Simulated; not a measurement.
The aim was a calculation of CH6Si, triplet, at the geometry of the source list (a higher spin typed on purpose: for a closed-shell molecule this is an excited state) with MP2/STO-3G.

Input for the program:
Input:
```yaml
crystal:
  atoms:
    - {symbol: Si, position_ang: [-0.90600000, 0.10350000, -0.02030000]}
    - {symbol: C, position_ang: [0.97630000, -0.11150000, 0.02190000]}
    - {symbol: H, position_ang: [-1.47950000, -0.79850000, -1.02150000]}
    - {symbol: H, position_ang: [-1.23290000, 1.48800000, -0.36840000]}
    - {symbol: H, position_ang: [-1.46450000, -0.21230000, 1.29620000]}
    - {symbol: H, position_ang: [1.25200000, -1.13100000, 0.27800000]}
    - {symbol: H, position_ang: [1.43280000, 0.54590000, 0.75700000]}
    - {symbol: H, position_ang: [1.42180000, 0.11590000, -0.94280000]}
basis:
  gaussian:
    orbitals: STO-3G
magnetization: {spin_polarized: true, initial_magnetization: 2}
correlation: {method: mp2}
```

Output, abridged:

```
Error: YAML parse error: error: line 2 column 3: crystal: missing field `lattice` (a structure is typed as `lattice` and `atoms`, a molecule's as `atoms` in Å alone, or read from a run's directory, `checkpoint`)
 --> <input>:2:3
  |
1 | crystal:
2 |   atoms:
  |   ^ crystal: missing field `lattice` (a structure is typed as `lattice` and `atoms`, a molecule's as `atoms` in Å alone, or read from a run's directory, `checkpoint`)
3 |     - {symbol: Si, position_ang: [-0.90600000, 0.10350000, -0.02030…
4 |     - {symbol: C, position_ang: [0.97630000, -0.11150000, 0.0219000…
  |
```

Question: Diagnose this run.

Answer: periodic was left out. The program stops before any SCF cycle: `Error: YAML parse error: error: line 2 column 3: crystal: missing field 'lattice' (a structure is typed as 'lattice' and 'atoms', a molecule's as 'atoms' in Å alone, or read from a run's directory, 'checkpoint')`. Mend: periodic: [false, false, false].
```diff
 crystal:
+  periodic: [false, false, false]
   atoms:
```
The mended run converges to -326.13792 Eh.
